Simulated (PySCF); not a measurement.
Species: C3H4FNO.
Numbering: `[CH2:1]=[C:2]([F:3])[C:4]([NH2:5])=[O:6]`

Level of theory: delta-SCF UKS SCAN, pcX-2 on the ionised atom, pcseg-1 elsewhere, spin-free X2C (PySCF). Each binding energy is the total energy of the core-ionised species, with the hole localised on one atom, minus that of the ground state; both are solved self-consistently, so orbital relaxation is included.

Some binding energies are withheld.

```tsv
atom(s)	bonded to	level	binding energy (eV)
C1	C (double bond) and 2 H	C 1s	?
C2	F, C (double bond) and C	C 1s	?
C4	O (double bond), N and C	C 1s	294.31
N5	C and 2 H	N 1s	406.30
O6	C (double bond)	O 1s	537.22
F3	C	F 1s	?
```

(1) What is the C 1s binding energy of C1?

(2) Fill in C 1s for C2.

(3) What is the F 1s binding energy of F3?

Results:

(1) 290.86 eV (terminal =CH2 carbon). The other listed C 1s value is that of C4; the shift against it is -3.45 eV.

(2) 293.40 eV (vinylic C–F carbon). The other listed C 1s value is that of C4; the shift against it is -0.91 eV.

(3) 693.56 eV (vinyl fluorine).

Lowest listed C 1s: C1, bonded to C (double bond) and 2 H. Highest, 3.45 eV above it: C4, bonded to O (double bond), N and C. The widest gap between neighbouring values is 2.54 eV, between 290.86 and 293.40 eV. Summing the Pauling electronegativity differences to the bonded atoms, each weighted by its formal bond order, gives -0.70 for the lowest site and +2.27 for the highest; no listed site has a larger sum than the highest.

**Question.** Which photon energy gives electrons from F 1s of F3 a kinetic energy of 150 eV, and what is their de Broglie wavelength?

**Answer.** hν = 693.56 + 150 = 843.56 eV, recoil neglected; λ = 12.264 Å/√(E/eV) = 1.00 Å.

Isolated species at its PBE0-D3(BJ)/def2-SVP geometry (one conformer only).

On one thread of an x86-64 server, shared host, this took 67 s.

Shape of the structure used: `[CH2:1]=[C:2]([F:3])[C:4]([NH2:5])=[O:6]`: C1–C2–C4–N5 179°, H–N5–C4–C2 180°, H–N5–C4–C2 0°.
